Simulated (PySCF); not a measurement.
## Atomic charges against the basis set

Compound: C₄H₇S (charge -1).
Z-matrix (Å and degrees, PBE0-D3(BJ)/def2-SVP geometry), rows numbered from 1:
```
C 
C   1  1.3434
C   2  1.4987  1  121.88
C   2  1.5063  1  122.96  3   178.79
S   4  1.8228  2  112.54  1  -119.55
H   1  1.0967  2  121.69  3    -1.71
H   1  1.0958  2  120.94  3  -179.12
H   3  1.1041  2  106.50  1   130.62
H   3  1.1016  2  112.77  1     8.18
H   3  1.1062  2  110.23  1  -113.40
H   4  1.1087  2  107.86  1     4.55
H   4  1.1144  2  107.18  1   117.97
```

PBE0 throughout (PySCF), one geometry, spherical d and f functions. Geometry: PBE0-D3(BJ)/def2-SVP, one conformer, isolated ion. The geometry's basis has no diffuse functions. The first 7 of 9 kinds of atom are listed.

Mulliken charges (e):

```json
{"basis": "STO-3G", "functions": "36", "C1": "-0.236", "C2": "-0.004", "C3": "-0.240", "C4": "-0.238", "S5": "-0.534", "H6": "+0.019", "H7": "+0.032"}
{"basis": "6-31G", "functions": "63", "C1": "-0.415", "C2": "+0.198", "C3": "-0.531", "C4": "-0.564", "S5": "-0.593", "H6": "+0.091", "H7": "+0.106"}
{"basis": "pcSseg-0", "functions": "63", "C1": "-0.405", "C2": "-0.125", "C3": "-0.588", "C4": "-0.676", "S5": "-0.505", "H6": "+0.148", "H7": "+0.162"}
{"basis": "6-31G*", "functions": "88", "C1": "-0.472", "C2": "+0.238", "C3": "-0.569", "C4": "-0.455", "S5": "-0.692", "H6": "+0.102", "H7": "+0.117"}
{"basis": "def2-SVP", "functions": "109", "C1": "-0.119", "C2": "-0.165", "C3": "+0.042", "C4": "-0.020", "S5": "-0.688", "H6": "-0.025", "H7": "-0.012"}
{"basis": "cc-pVDZ", "functions": "109", "C1": "-0.060", "C2": "-0.184", "C3": "+0.004", "C4": "-0.052", "S5": "-0.719", "H6": "-0.026", "H7": "-0.015"}
{"basis": "pcSseg-1", "functions": "127", "C1": "-0.160", "C2": "-0.348", "C3": "-0.166", "C4": "-0.203", "S5": "-0.696", "H6": "+0.058", "H7": "+0.069"}
{"basis": "aug-cc-pVDZ", "functions": "182", "C1": "+0.854", "C2": "+0.224", "C3": "+0.211", "C4": "+0.189", "S5": "-0.610", "H6": "-0.559", "H7": "-0.579"}
{"basis": "6-311+G(2d,p)", "functions": "185", "C1": "-0.562", "C2": "+0.739", "C3": "-0.775", "C4": "-0.209", "S5": "-0.930", "H6": "+0.070", "H7": "+0.079"}
{"basis": "def2-TZVP", "functions": "203", "C1": "-0.355", "C2": "+0.086", "C3": "-0.308", "C4": "-0.146", "S5": "-0.783", "H6": "+0.064", "H7": "+0.076"}
{"basis": "cc-pVTZ", "functions": "252", "C1": "-0.357", "C2": "+0.132", "C3": "-0.260", "C4": "-0.112", "S5": "-0.803", "H6": "+0.055", "H7": "+0.062"}
{"basis": "IGLO-III", "functions": "254", "C1": "-0.346", "C2": "+0.225", "C3": "-0.283", "C4": "-0.690", "S5": "-0.407", "H6": "+0.051", "H7": "+0.065"}
```

IAO charges (e):

| basis | functions | C1 | C2 | C3 | C4 | S5 | H6 | H7 |
| --- | --- | --- | --- | --- | --- | --- | --- | --- |
| STO-3G | 36 | -0.349 | -0.022 | -0.395 | -0.373 | -0.538 | +0.085 | +0.095 |
| 6-31G | 63 | -0.396 | +0.070 | -0.442 | -0.331 | -0.767 | +0.110 | +0.120 |
| pcSseg-0 | 63 | -0.380 | +0.054 | -0.430 | -0.343 | -0.728 | +0.102 | +0.112 |
| 6-31G* | 88 | -0.385 | +0.068 | -0.421 | -0.313 | -0.764 | +0.104 | +0.114 |
| def2-SVP | 109 | -0.390 | +0.073 | -0.410 | -0.308 | -0.734 | +0.098 | +0.109 |
| cc-pVDZ | 109 | -0.398 | +0.074 | -0.420 | -0.312 | -0.748 | +0.103 | +0.114 |
| pcSseg-1 | 127 | -0.399 | +0.069 | -0.420 | -0.317 | -0.751 | +0.106 | +0.116 |
| aug-cc-pVDZ | 182 | -0.410 | +0.073 | -0.432 | -0.317 | -0.784 | +0.114 | +0.123 |
| 6-311+G(2d,p) | 185 | -0.410 | +0.072 | -0.433 | -0.322 | -0.778 | +0.114 | +0.122 |
| def2-TZVP | 203 | -0.412 | +0.075 | -0.433 | -0.321 | -0.762 | +0.111 | +0.120 |
| cc-pVTZ | 252 | -0.410 | +0.075 | -0.434 | -0.321 | -0.763 | +0.110 | +0.120 |
| IGLO-III | 254 | -0.416 | +0.074 | -0.435 | -0.322 | -0.755 | +0.111 | +0.121 |

Hirshfeld charges (e):

```csv
basis,functions,C1,C2,C3,C4,S5,H6,H7
STO-3G,36,-0.163,-0.013,-0.051,-0.061,-0.633,-0.014,-0.006
6-31G,63,-0.175,+0.018,-0.117,-0.095,-0.704,+0.007,+0.014
pcSseg-0,63,-0.175,+0.019,-0.125,-0.103,-0.656,+0.005,+0.011
6-31G*,88,-0.174,+0.016,-0.116,-0.093,-0.710,+0.007,+0.014
def2-SVP,109,-0.179,+0.016,-0.135,-0.114,-0.639,+0.004,+0.010
cc-pVDZ,109,-0.175,+0.015,-0.130,-0.111,-0.655,+0.004,+0.010
pcSseg-1,127,-0.175,+0.010,-0.138,-0.120,-0.645,+0.007,+0.013
aug-cc-pVDZ,182,-0.176,-0.004,-0.151,-0.139,-0.615,+0.010,+0.015
"6-311+G(2d,p)",185,-0.174,-0.008,-0.143,-0.137,-0.630,+0.010,+0.016
def2-TZVP,203,-0.177,+0.002,-0.143,-0.130,-0.633,+0.007,+0.014
cc-pVTZ,252,-0.176,+0.008,-0.142,-0.126,-0.641,+0.007,+0.013
IGLO-III,254,-0.181,-0.002,-0.152,-0.141,-0.586,+0.006,+0.013
```

Problem. Which scheme is steadiest as the basis changes?

Solution. Largest range over the bases for any column: Hirshfeld 0.12 e, IAO 0.25 e, Mulliken 1.42 e. Hirshfeld charges move least and Mulliken charges most, counted in e. Without the minimal STO-3G basis the ranges are Hirshfeld 0.12, IAO 0.06, Mulliken 1.42 e.

Problem. How much do the charges still move between the two largest bases, cc-pVTZ and IGLO-III?

Solution. At most, over all atoms: Mulliken 0.578 e, IAO 0.008 e, Hirshfeld 0.056 e.

Problem. What do the same runs give for the total energy and the frontier levels?

Solution. 
```
        basis  energy (Eh)  HOMO (eV)  LUMO (eV)
       STO-3G    -548.0307       6.80       9.29
        6-31G    -554.4250       0.55       5.20
     pcSseg-0    -553.6909       0.90       5.07
       6-31G*    -554.4719       0.54       5.21
     def2-SVP    -554.2512       0.85       5.05
      cc-pVDZ    -554.5037       0.65       5.04
     pcSseg-1    -554.4621       0.40       4.72
  aug-cc-pVDZ    -554.5313      -0.17       2.74
6-311+G(2d,p)    -554.5618      -0.14       3.45
    def2-TZVP    -554.5682       0.18       4.55
      cc-pVTZ    -554.5710       0.21       4.65
     IGLO-III    -554.5693       0.24       4.31
```

Where the HOMO energy of this anion is positive, the outermost electrons may be held by the finite basis alone.

Cost: 12 timed runs behind this (inputs of 12 atoms) took 2.8 to 29 s of wall time each (median 10 s), on one thread (processor not recorded). Among them: PBE0/STO-3G NMR shielding, 2.8 s; PBE0/6-31G NMR shielding, 4.8 s; PBE0/def2-SVP NMR shielding, 7.9 s; PBE0/6-311+G(2d,p) NMR shielding, 17 s; PBE0/def2-TZVP NMR shielding, 21 s; PBE0/IGLO-III NMR shielding, 29 s. The times give a sense of scale, and aren't a controlled comparison.
